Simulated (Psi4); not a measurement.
**Vertical ionisation from total energies**

System: oxirane (C2H4O), singlet, at a GFN2-xTB geometry. Level: MP2/6-31G in Psi4. Sums are taken with unrounded values, so a last digit can differ.

Total energies at one geometry, open shells unrestricted:

```csv
state,E (Eh)
"charge +0, multiplicity 1",-153.08311
"charge +1, multiplicity 2",-152.69955
"charge +0, multiplicity 3",-152.74611
```

Work out the vertical ionisation energy, the singlet-triplet gap.

IP = E(+1) - E(0) = 0.38357 Eh × 27.2114 eV/Eh = 10.44 eV. The triplet lies 0.33701 Eh = 9.17 eV above the singlet. All are values of this method in this basis, for the states on which the SCF converged; none is measured.
